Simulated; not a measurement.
Input (B2GP-PLYP/def2-TZVPD):

Input:
```yaml
crystal:
  periodic: [false, false, false]
  atoms:
    - {symbol: C, position_ang: [-0.01834054, -0.04095923, -1.20035978]}
    - {symbol: C, position_ang: [0.00307410, 0.01730012, 0.18214472]}
    - {symbol: N, position_ang: [0.02261523, 0.11860536, 1.35580394]}
    - {symbol: H, position_ang: [0.88544576, -0.36826819, -1.70388387]}
    - {symbol: H, position_ang: [-0.95215375, -0.32001471, -1.67745335]}
basis:
  gaussian:
    orbitals: def2-TZVPD
hamiltonian:
  xc: {name: B2GP-PLYP}
total_charge: -1
magnetization: {spin_polarized: false}
correlation: {electrons: outside_noble_gas}
```

End of the output:

```
Functional definition: B2GP-PLYP
integrals: 0.10 GiB planned
849 factors; integrals over basis functions are off by at most 1.1e-3 eV
mean field: 0.41 GiB planned
mean field evaluation 1: about -3586.0869 eV, gradient 2.4e1 eV
mean field evaluation 2: about -3586.0878 eV, gradient 2.4e1 eV
mean field evaluation 4: about -3587.4973 eV, gradient 4.7e0 eV
mean field evaluation 8: about -3587.5510 eV, gradient 2.4e-1 eV
mean field evaluation 16: about -3587.5515 eV, gradient 9.3e-5 eV
mean field -3587.55147277 eV, -131.8400848945 hartree, gradient 9.2e-6 eV, S^2 0.000000; 0 other end points of the search recorded, 0 dependent functions left out
3 core orbitals not correlated
reference -3587.55158086 eV, -131.8400888669 hartree; 8, 8 occupied and 118, 118 virtual orbitals, 849 factors
second order -16.55671560 eV of doubles, -0.00000000 eV of singles
Total energy: -3593.51199848 eV, -132.0591301743 hartree
```
